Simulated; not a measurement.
## Nudged elastic band run: CH6BCl

Input:

```yaml
crystal:
  periodic: [false, false, false]
  atoms:
    - { symbol: B, position_ang: [0.077605, -0.117016, 0.026037] }
    - { symbol: H, position_ang: [0.112652, -0.361957, 1.232265] }
    - { symbol: C, position_ang: [1.406313, -0.055253, -0.795763] }
    - { symbol: H, position_ang: [1.584357, -1.117391, -1.101111] }
    - { symbol: H, position_ang: [1.330681, 0.52169, -1.738884] }
    - { symbol: H, position_ang: [2.301853, 0.261579, -0.22658] }
    - { symbol: H, position_ang: [-1.020461, -0.127363, -0.49794] }
    - { symbol: Cl, position_ang: [-0.136475, 2.528931, 0.994944] }
    - { symbol: H, position_ang: [-0.043724, 1.389979, 1.63593] }
basis:
  gaussian: { orbitals: def2-SVP }
hamiltonian:
  xc: revpbe
  dispersion: d4
neb:
  order_check: false
  images: 6
  f_tol: 0.03
  max_iterations: 60
  climbing: false
  final_atoms:
    - { symbol: B, position_ang: [0.01771836, 0.81794166, -0.69705937] }
    - { symbol: H, position_ang: [0.11941524, -0.58552561, 2.75599699] }
    - { symbol: C, position_ang: [1.39586628, 0.13454256, -0.97466869] }
    - { symbol: H, position_ang: [1.3967582, -0.85974433, -0.47028279] }
    - { symbol: H, position_ang: [1.49089437, -0.09844582, -2.05898067] }
    - { symbol: H, position_ang: [2.28230501, 0.70492078, -0.63847475] }
    - { symbol: H, position_ang: [-1.03935663, 0.34239587, -1.06948909] }
    - { symbol: Cl, position_ang: [-0.0980476, 2.34174583, 0.20125664] }
    - { symbol: H, position_ang: [0.04724777, 0.12536808, 2.48059974] }
  initial_path:
    images:
      - { positions_ang: [[0.077605, -0.117016, 0.026037], [0.112652, -0.361957, 1.232265], [1.406313, -0.055253, -0.795763], [1.584357, -1.117391, -1.101111], [1.330681, 0.52169, -1.738884], [2.301853, 0.261579, -0.22658], [-1.020461, -0.127363, -0.49794], [-0.136475, 2.528931, 0.994944], [-0.043724, 1.389979, 1.63593]] }
      - { positions_ang: [[0.05382192, -0.08040439, 0.01871067], [0.07919247, -0.25548416, 1.32030195], [1.39854702, -0.04326316, -0.79716579], [1.61452606, -1.10246101, -1.06405137], [1.30789702, 0.51472966, -1.7500124], [2.2609323, 0.33280771, -0.22164981], [-1.02502309, -0.08251329, -0.52533165], [-0.06088961, 2.39391962, 0.90551981], [-0.0162031, 1.24586802, 1.64257659]] }
      - { positions_ang: [[0.03003883, -0.04379277, 0.01138433], [0.04573294, -0.14901132, 1.4083389], [1.39078105, -0.03127333, -0.79856857], [1.64469512, -1.08753102, -1.02699174], [1.28511305, 0.50776931, -1.76114081], [2.22001161, 0.40403643, -0.21671961], [-1.02958517, -0.03766358, -0.55272331], [0.01469579, 2.25890825, 0.81609563], [0.0113178, 1.10175703, 1.64922319]] }
      - { positions_ang: [[0.00625575, -0.00718116, 0.004058], [0.01227341, -0.04253848, 1.49637585], [1.38301507, -0.01928349, -0.79997136], [1.67486418, -1.07260103, -0.98993212], [1.26232907, 0.50080897, -1.77226921], [2.17909091, 0.47526514, -0.21178942], [-1.03414726, 0.00718613, -0.58011496], [0.09028118, 2.12389687, 0.72667144], [0.03883869, 0.95764605, 1.65586978]] }
      - { positions_ang: [[-0.00229949, 0.12638422, -0.09924148], [0.01323959, -0.07447685, 1.71405184], [1.38152268, 0.00783016, -0.82552932], [1.64806435, -1.03579436, -0.8998138], [1.28521669, 0.41221813, -1.81799731], [2.17629834, 0.53859968, -0.27063152], [-1.03684663, 0.07429454, -0.66176483], [0.09577081, 2.09715614, 0.61328754], [0.05183466, 0.77698735, 1.77653689]] }
      - { positions_ang: [[0.00437313, 0.35690336, -0.29851411], [0.04863147, -0.24482644, 2.06136689], [1.38630388, 0.05006763, -0.87524244], [1.56429563, -0.97711102, -0.7566368], [1.35377592, 0.24199681, -1.8983251], [2.21163389, 0.59404005, -0.39324593], [-1.0376833, 0.16366165, -0.79767292], [0.03116467, 2.17868603, 0.4759439], [0.0503057, 0.55978092, 2.0112245]] }
      - { positions_ang: [[0.01104574, 0.58742251, -0.49778674], [0.08402336, -0.41517603, 2.40868194], [1.39108508, 0.09230509, -0.92495557], [1.48052692, -0.91842768, -0.61345979], [1.42233515, 0.0717755, -1.97865289], [2.24696945, 0.64948041, -0.51586034], [-1.03851997, 0.25302876, -0.933581], [-0.03344147, 2.26021593, 0.33860027], [0.04877673, 0.3425745, 2.24591212]] }
      - { positions_ang: [[0.01771836, 0.81794166, -0.69705937], [0.11941524, -0.58552561, 2.75599699], [1.39586628, 0.13454256, -0.97466869], [1.3967582, -0.85974433, -0.47028279], [1.49089437, -0.09844582, -2.05898067], [2.28230501, 0.70492078, -0.63847475], [-1.03935663, 0.34239587, -1.06948909], [-0.0980476, 2.34174583, 0.20125664], [0.04724777, 0.12536808, 2.48059974]] }
```

Command:

```bash
$ dft run input.yaml --threads 1 --pin off --max-ram 2048MiB --backend cpu --events-out ev --progress --plain --runs-dir out
```

Output, in part (warnings, iteration lines, the closing report on the highest movable image, with atoms numbered from 0):

```
NEB end point (image 0): max|allowed force component| = 1.759e-2 eV/Å (the criterion of neb.relax_end_points is 1.000e-2)
NEB end point (image 7): max|allowed force component| = 2.320e-2 eV/Å (the criterion of neb.relax_end_points is 1.000e-2)
NEB iter   1: max|band force component| = 3.878e0 eV/Å  barrier→ = 1.3028 eV  barrier← = 2.2014 eV  Δτ_max = 0.1965 Å  (203 SCF iters)
NEB iter   2: max|band force component| = 2.248e0 eV/Å  barrier→ = 0.4649 eV  barrier← = 1.3635 eV  Δτ_max = 0.1979 Å  (174 SCF iters)
NEB iter   3: max|band force component| = 2.953e0 eV/Å  barrier→ = 0.1890 eV  barrier← = 1.0876 eV  Δτ_max = 0.1032 Å  (178 SCF iters)
NEB iter   4: max|band force component| = 1.713e0 eV/Å  barrier→ = 0.1630 eV  barrier← = 1.0617 eV  Δτ_max = 0.0984 Å  (162 SCF iters)
NEB iter   5: max|band force component| = 9.603e-1 eV/Å  barrier→ = 0.1491 eV  barrier← = 1.0477 eV  Δτ_max = 0.0970 Å  (164 SCF iters)
NEB iter   6: max|band force component| = 1.280e0 eV/Å  barrier→ = 0.0799 eV  barrier← = 0.9786 eV  Δτ_max = 0.0493 Å  (162 SCF iters)
NEB iter   7: max|band force component| = 5.434e-1 eV/Å  barrier→ = 0.0506 eV  barrier← = 0.9492 eV  Δτ_max = 0.0791 Å  (165 SCF iters)
NEB iter   8: max|band force component| = 2.521e-1 eV/Å  barrier→ = 0.0492 eV  barrier← = 0.9478 eV  Δτ_max = 0.0350 Å  (164 SCF iters)
NEB iter   9: max|band force component| = 1.144e-1 eV/Å  barrier→ = 0.0420 eV  barrier← = 0.9406 eV  Δτ_max = 0.0375 Å  (160 SCF iters)
NEB iter  10: max|band force component| = 7.849e-2 eV/Å  barrier→ = 0.0406 eV  barrier← = 0.9393 eV  Δτ_max = 0.0169 Å  (168 SCF iters)
NEB iter  11: max|band force component| = 3.043e-2 eV/Å  barrier→ = 0.0405 eV  barrier← = 0.9391 eV  Δτ_max = 0.0091 Å  (151 SCF iters)
NEB iter  12: max|band force component| = 1.047e-2 eV/Å  barrier→ = 0.0407 eV  barrier← = 0.9393 eV  Δτ_max = 0.0000 Å  (287 SCF iters)
Total energy: -14325.49570637 eV, -526.4522570392 hartree
Atom 0 at     0.034488     0.004624     0.017292 Å, force     0.005733    -0.094415    -0.002655 eV/Å
Atom 1 at     0.071861    -0.340255     1.213834 Å, force     0.004901    -0.030643    -0.015298 eV/Å
Atom 2 at     1.380880    -0.018744    -0.784197 Å, force    -0.000628    -0.017908    -0.014147 eV/Å
Atom 3 at     1.663440    -1.096502    -0.863583 Å, force     0.005563    -0.004119    -0.039587 eV/Å
Atom 4 at     1.308465     0.382546    -1.813605 Å, force     0.003582     0.013214    -0.000260 eV/Å
Atom 5 at     2.220296     0.475139    -0.254151 Å, force     0.003163    -0.027986     0.006428 eV/Å
Atom 6 at    -1.076570     0.032328    -0.470382 Å, force     0.006346    -0.023027    -0.026154 eV/Å
Atom 7 at    -0.033457     2.367895     0.998552 Å, force    -0.012945     0.049063     0.056050 eV/Å
Atom 8 at     0.043398     1.116168     1.485138 Å, force    -0.015717     0.135821     0.035623 eV/Å
Dipole moment:     0.139012    -0.141407     0.058278 e Å
```

The forces met the threshold. No image climbed, so the highest image needn't sit at the top of the path. The orbitals stay closed-shell, which can raise the energy where a bond breaks towards radicals; this wasn't checked here.

Final band (atoms are numbered from 1 in the order of the input):

```csv
image,path coordinate (Å),energy (kcal/mol),B1–H2 (Å),Cl8–H9 (Å),B1–Cl8 (Å)
0,0.00,0.0,1.23,1.31,2.83
1,0.58,0.9,1.25,1.35,2.56
2,1.16,0.4,1.36,1.66,2.10
3,1.73,-12.0,1.73,2.20,1.85
4,2.31,-18.0,2.27,2.66,1.79
5,2.89,-20.2,2.80,3.06,1.78
6,3.47,-20.6,3.29,3.23,1.77
7,4.05,-20.7,3.73,3.18,1.77
```

The run took 2.3 min on 1 thread of Arm Neoverse V1, with other jobs on the host, peak memory 0.13 GiB.
